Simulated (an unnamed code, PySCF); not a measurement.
Molecule: C$_{2}$H$_{7}$Si, net charge 0, doublet state. It need not be the lowest isomer of its formula. 
Coordinates optimised at B3LYP-D3(BJ)/def2-TZVP (unnamed code):
```xyz
10

Si     0.0531     0.5267     0.0378
C     -1.6305    -0.2094     0.1949
C      1.3463    -0.8003    -0.2485
H      0.0600     1.5084    -1.0791
H      0.3902     1.2888     1.2728
H     -1.7953    -1.2679     0.3658
H     -2.5378     0.3835     0.1522
H      1.3560    -1.5162     0.5761
H      1.1454    -1.3490    -1.1706
H      2.3437    -0.3635    -0.3253
```
Charge 0, spin multiplicity 2.


Wanted: enthalpy of formation at 298 K (from the atomisation energy, B3LYP-D3(BJ)/def2-TZVP harmonic zero-point and thermal terms from PySCF, and the atoms' enthalpies of formation in the G2/97 table, which holds older values for B and Si; no spin-orbit terms, and no core term in the frozen-core levels), in kcal/mol. Cores are frozen in the correlated levels unless marked. Open shells are spin-unrestricted. Spin-orbit coupling is left out. Non-relativistic. The coupled-cluster limit lacks core correlation, which all-electron functionals hold. CBS(X,Y): correlation extrapolated as X^-3; Hartree-Fock from the larger set (for Q and 5 zeta extrapolated as (X+1)exp(-9√X)). The bracket is a focal-point correction in the basis named.

| level | program | enthalpy of formation at 298 K (kcal/mol) |
|---|---|---|
| HF/aug-cc-pV(D+d)Z | unnamed code | 222.8 |
| HF/cc-pV(T+d)Z | unnamed code | 211.6 |
| BLYP-D4/def2-TZVPD | unnamed code + dftd4 | 33.6 |
| r2SCAN-D4/def2-TZVPD | unnamed code + dftd4 | 23.1 |
| B3LYP-D4/def2-TZVPD | unnamed code + dftd4 | 25.4 |
| PBE0-D3(BJ)/def2-TZVP | unnamed code + dftd3 | 27.0 |
| PBE0-D4/def2-TZVPD | unnamed code + dftd4 | 27.2 |
| r2SCANh-D4/def2-TZVPD | unnamed code + dftd4 | 25.2 |
| r2SCAN0/def2-TZVPD | unnamed code | 29.0 |
| LC-wPBE/def2-TZVPD | unnamed code | 30.2 |
| B2GP-PLYP/def2-TZVPD | unnamed code | 39.9 |
| B2PLYP-D3(BJ)/def2-TZVPD | unnamed code + dftd3 | 35.2 |
| MP2/cc-pV(Q+d)Z | unnamed code | 35.2 |
| SCS-MP2/6-31G | unnamed code | 159.1 |
| SCS-MP2/6-31G* | unnamed code | 112.0 |
| SCS-MP2/aug-cc-pV(T+d)Z | unnamed code | 38.9 |
| SCS-MP2/aug-cc-pV(Q+d)Z | unnamed code | 28.0 |
| CCSD(T)/cc-pV(D+d)Z | unnamed code | 86.2 |
| CCSD(T) with core electrons (1s frozen past Ne)/cc-pwCVTZ | unnamed code | 42.5 |
| RI-MP2/CBS(aug-cc-pV(T+d)Z,aug-cc-pV(Q+d)Z)+[CCSD(T)-MP2]/aug-cc-pV(D+d)Z | unnamed code | 27.6 |
| CCSD(T)/CBS(cc-pV(Q+d)Z,cc-pV(5+d)Z) | unnamed code | 28.0 |
